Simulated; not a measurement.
# Structure relaxation of Hf3As

Theory: DFT PBE, scalar-relativistic, plane waves, PAW. Cutoff 420 eV, Γ-centred k mesh, Gaussian smearing, no spin polarisation in the final step.

Hf3As was placed on the Na3As structure type (P6_3/mmc, No. 194), with Hf in place of Na, at a guessed volume.

```
CELL_PARAMETERS angstrom
4.95420 0.00000 0.00000
-2.47710 4.29046 0.00000
0.00000 0.00000 8.65510
ATOMIC_POSITIONS crystal
Hf 0.00000 0.00000 0.25000
Hf 0.00000 0.00000 0.75000
Hf 0.33333 0.66667 0.58330
Hf 0.66667 0.33333 0.08330
Hf 0.33333 0.66667 0.91670
Hf 0.66667 0.33333 0.41670
As 0.33333 0.66667 0.25000
As 0.66667 0.33333 0.75000
```

Cell and atoms relax at zero pressure; the relaxation can't lower the symmetry of the start. After a coarse first stage the cell is made exact in the group found at 0.06 Å.

Energies over the elements count from the elements' standard structures at the same level, with no empirical corrections.

(1) What does it relax into?

(2) What are its volume, energy, density and gap?

Answers

(1) It keeps P6_3/mmc (No. 194). The result has the Na3As structure. Conventional cell: a = 4.793 Å, c = 8.237 Å. Hf on Wyckoff site b (2 atoms of the primitive cell) has 3 As at 2.77 Å and 6 Hf at 3.11 Å; Hf on Wyckoff site f (4 atoms of the primitive cell) is coordinated by 1 As at 2.71 Å, 1 Hf at 2.82 Å, 6 Hf at 3.06–3.11 Å and 3 As at 3.11 Å; around As lie 5 Hf at 2.71–2.77 Å and 6 Hf at 3.11 Å.

Space group P6_3/mmc (No. 194). a = 4.793 Å, b = 4.793 Å, c = 8.237 Å, α = 90.00°, β = 90.00°, γ = 120.00°
```csv
atom,site,symmetry,x,y,z
Hf,2b,-6m2,0.0000,0.0000,0.2500
Hf,4f,3m.,0.3333,0.6667,0.5789
As,2c,-6m2,0.3333,0.6667,0.2500
```

(2) The volume per atom is 20.48 Å³, the density is 12.37 g/cm³ and the energy over the elements is -0.14 eV/atom. The gap on the 9×9×6 mesh is 0 eV (a metal).

The final run used a 9×9×6 mesh on its 8-atom cell and 0.10 eV smearing. For metals, differences of a few meV/atom aren't resolved. Spin–orbit coupling is left out. A structure relaxed within its symmetry needn't be a true minimum.

Time and hardware: 6 timed runs behind this (inputs of 2 to 8 atoms) took 16 s to 3.9 min of wall time each (median 58 s), on one thread (processor not recorded). Among them: PBE single point, 18 s; PBE cell relaxation (3 runs), 98 s to 3.9 min each. This isn't a like-for-like benchmark. The program was a development build.
